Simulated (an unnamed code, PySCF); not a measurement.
Gas-phase reaction (SMILES): CC=O → [CH]=O + [CH3] (CH3); the C-C bond at the site shown breaks (other sites are not compared here).

Structures are relaxed separately at B3LYP-D3(BJ)/def2-TZVP in the unnamed code. Cores are frozen in the correlated levels unless marked. Open shells are spin-unrestricted. No spin-orbit coupling. No relativistic terms. Basis-set limits of correlation are two-point, X^-3; Hartree-Fock from the larger set. [CCSD(T)-MP2]/basis is that difference in the basis named. Thermal terms are rigid-rotor harmonic-oscillator values from B3LYP-D3(BJ) frequencies (PySCF) at 298.15 K and 1 atm. 1 Eh = 627.5095 kcal/mol. Electronic entropy comes from spin alone.

```tsv
species	E, RI-MP2/CBS(aug-cc-pVTZ,aug-cc-pVQZ)+[CCSD(T)-MP2]/aug-cc-pVTZ (unnamed code) (Eh)	E, wB97M-V/def2-TZVPD (unnamed code) (Eh)	H - E (Eh)	G - E (Eh)
CC=O	-153.66673	-153.82732	0.06010	0.03035
[CH]=O	-113.74046	-113.86423	0.01675	-0.00871
[CH3] (CH3)	-39.78163	-39.81778	0.03371	0.01164
```

### Question
Work out ΔE and ΔH, ΔG, ΔS and the equilibrium constant at 298.15 K at the first level, then ΔH at the second.

### Answer

1. ΔE = [(-113.74046) + (-39.78163)] - [(-153.66673)] = 0.14464 Eh = 90.8 kcal/mol at RI-MP2/CBS(aug-cc-pVTZ,aug-cc-pVQZ)+[CCSD(T)-MP2]/aug-cc-pVTZ.
2. The terms H - E add up to -0.00964 Eh, so ΔH = (0.14464 + (-0.00964))×627.5095 = 84.7 kcal/mol.
3. The terms G - E add up to -0.02742 Eh, so ΔG = 73.6 kcal/mol, and ΔS = (-0.00964 - (-0.02742))×627509.5/298.15 = 37.4 cal/(mol K).
4. log10 K = -ΔG/(RT ln 10) = -54.0, with RT ln 10 = 1.3642 kcal/mol.
5. With ΔH and ΔS taken as constant, ΔG changes sign near ΔH/ΔS = 2260 K, a rough figure that leaves out heat capacities.
6. At wB97M-V/def2-TZVPD the same steps give ΔE = 91.2 and ΔH = 85.1 kcal/mol, a shift of +0.4 from the first level.
7. Tabulated enthalpies of formation (CC=O -39.5 kcal/mol, ATcT 1.112; [CH]=O 10.0 kcal/mol, G2/97 table; [CH3] (CH3) 35.0 kcal/mol, ATcT 1.112) give ΔH = 84.5, so the errors are +0.2 and +0.6 kcal/mol; the tables hold anharmonic motion, scalar relativity, spin-orbit effects, which both levels lack, and core correlation, which the frozen-core level lacks. G2/97 and CRC values are older and not checked against later work.
